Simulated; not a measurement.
# CH6B radical (built from SMILES B.[CH3]): a barrier at many levels of theory

Aim: the barrier and energy of one elementary step (H1–C3 formed, H1–B2 broken, B2–C3 broken) from LDA up to coupled cluster, on fixed structures, to see where each rung fails.

Computed with an electronic-structure code, Gaussian basis. Level: single points in def2-TZVPP on PBE0-D4/def2-TZVP structures.

Levels: SPW92, PBE-D4, BLYP-D4, r2SCAN-D4, B97M-V, PBE0-D4, B3LYP-D4, r2SCAN0-D4, BHLYP-D4, CAM-B3LYP-D4, wB97X-V, wB97M-V, B2PLYP, PBE-QIDH, RPA on PBE, Hartree-Fock, MP2, CCSD, CCSD(T). The reference is CCSD(T) at the basis limit, from triple and quadruple zeta. Zero-point energies come from PBE0-D4 vibrations.

Cores are frozen in the correlated methods. Orbitals are unrestricted. B3LYP uses VWN-RPA correlation. B2PLYP carries no dispersion term here.

23 further runs of the same task are left out: 23 set aside as unsound or not needed.

### Step 1. Start, saddle and end, as given

Charge 0, multiplicity 2. The folders r, ts and p hold the start, the saddle and the end; their coordinates stand in the first inputs.

| pair | r (Å) | ts (Å) | p (Å) |
| --- | --- | --- | --- |
| H1–C3 | 1.768 | 1.148 | 1.108 |
| H1–B2 | 1.270 | 1.493 | 1.850 |
| B2–C3 | 1.706 | 2.092 | 2.529 |

### Step 2. wB97M-V/def2-TZVPP

File r/in.yaml:

```yaml
crystal:
  periodic: [false, false, false]
  atoms:
    - {symbol: H, position_ang: [0.444549, 1.119411, -0.407486]}
    - {symbol: B, position_ang: [0.890647, 0.045730, 0.103303]}
    - {symbol: C, position_ang: [-0.800670, -0.089625, -0.072614]}
    - {symbol: H, position_ang: [1.264597, 0.186043, 1.230407]}
    - {symbol: H, position_ang: [1.525041, -0.610053, -0.669533]}
    - {symbol: H, position_ang: [-1.390371, 0.573343, 0.553406]}
    - {symbol: H, position_ang: [-1.162476, -0.120619, -1.095925]}
    - {symbol: H, position_ang: [-0.771313, -1.104232, 0.358542]}
basis:
  gaussian: {orbitals: def2-TZVPP}
magnetization: {spin_polarized: true, initial_magnetization: 1}
hamiltonian: {xc: {name: wB97M-V}}
```

File ts/in.yaml:

```yaml
crystal:
  periodic: [false, false, false]
  atoms:
    - {symbol: H, position_ang: [0.149913, 0.439464, -0.481242]}
    - {symbol: B, position_ang: [1.132568, -0.133563, 0.485424]}
    - {symbol: C, position_ang: [-0.846490, -0.047607, -0.186220]}
    - {symbol: H, position_ang: [1.353065, 0.900085, 1.032002]}
    - {symbol: H, position_ang: [1.745619, -0.737837, -0.336028]}
    - {symbol: H, position_ang: [-1.212226, 0.244524, 0.791767]}
    - {symbol: H, position_ang: [-1.439461, 0.454493, -0.960861]}
    - {symbol: H, position_ang: [-0.882987, -1.119559, -0.344743]}
basis:
  gaussian: {orbitals: def2-TZVPP}
magnetization: {spin_polarized: true, initial_magnetization: 1}
hamiltonian: {xc: {name: wB97M-V}}
```

File p/in.yaml:

```yaml
crystal:
  periodic: [false, false, false]
  atoms:
    - {symbol: H, position_ang: [0.043562, 0.386302, -0.481498]}
    - {symbol: B, position_ang: [1.393696, -0.192677, 0.643069]}
    - {symbol: C, position_ang: [-0.962745, -0.019562, -0.259211]}
    - {symbol: H, position_ang: [1.496310, 0.924961, 1.042870]}
    - {symbol: H, position_ang: [1.897666, -0.709415, -0.304924]}
    - {symbol: H, position_ang: [-1.275703, 0.248334, 0.746470]}
    - {symbol: H, position_ang: [-1.613638, 0.459977, -0.993390]}
    - {symbol: H, position_ang: [-0.979146, -1.097920, -0.393286]}
basis:
  gaussian: {orbitals: def2-TZVPP}
magnetization: {spin_polarized: true, initial_magnetization: 1}
hamiltonian: {xc: {name: wB97M-V}}
```

No record of the launch command was kept for these runs.

The runs that follow: CCSD(T)/def2-TZVPP; MP2/def2-QZVPP; Vibrations of the start structure; Vibrations of the end structure.

Before running it: what results should come out? Wanted: barrier, CCSD(T)/CBS; reverse barrier, CCSD(T)/CBS; step energy, CCSD(T)/CBS; barrier with zero-point energy; step energy with zero-point energy; imaginary mode at the saddle; largest T1 diagnostic.

**Answer**, as computed:

| quantity | value |
| --- | --- |
| barrier, CCSD(T)/CBS | 8.9 kcal/mol |
| reverse barrier, CCSD(T)/CBS | 2.8 kcal/mol |
| step energy, CCSD(T)/CBS | +6.1 kcal/mol |
| barrier with zero-point energy | 9.5 kcal/mol |
| step energy with zero-point energy | +6.2 kcal/mol |
| imaginary mode at the saddle | 260i cm⁻¹ |
| largest T1 diagnostic | 0.014 |

The functionals run from PBE-QIDH, off by +0.6 kcal/mol, to SPW92, off by +5.1 kcal/mol, against CCSD(T)/CBS. r2SCAN0-D4 is as near within the digits shown. Mean unsigned error by rung: LDA 5.1, GGA 2.5, meta-GGA 1.7, hybrid 1.3, range-separated hybrid 2.6, double hybrid 0.9 kcal/mol. PBE-D4 gives a barrier 2.5 kcal/mol too high, outside chemical accuracy (1 kcal/mol). Hartree-Fock, with no correlation, is off by -5.1 kcal/mol. Zero-point motion raises the barrier by 0.6 kcal/mol. The end structure keeps an imaginary mode: no true minimum.

Run times: 135 of the runs behind this (inputs of 3 to 8 atoms) took 0.2 s to 2.4 min of wall time each (median 1.4 s), on 2 threads (processor not recorded). Of these: PBE0-D4/def2-TZVPP (7 runs, 3 to 8 atoms), 0.25 to 2.1 s each; CAM-B3LYP-D4/def2-TZVPP (7 runs, 3 to 8 atoms), 0.35 to 2.2 s each; CCSD(T)/def2-TZVPP (7 runs, 3 to 8 atoms), 0.4 to 31 s each; PBE0-D4/def2-TZVP relaxation (4 runs, 3 to 5 atoms), 0.9 to 2.1 s each; CCSD(T)/def2-QZVPP (4 runs, 3 to 5 atoms), 2.9 to 9.5 s each; PBE0-D4/def2-TZVP (2 runs, 8 atoms), 13 to 32 s each. Each time covers all that its run computed. The program was a development build.
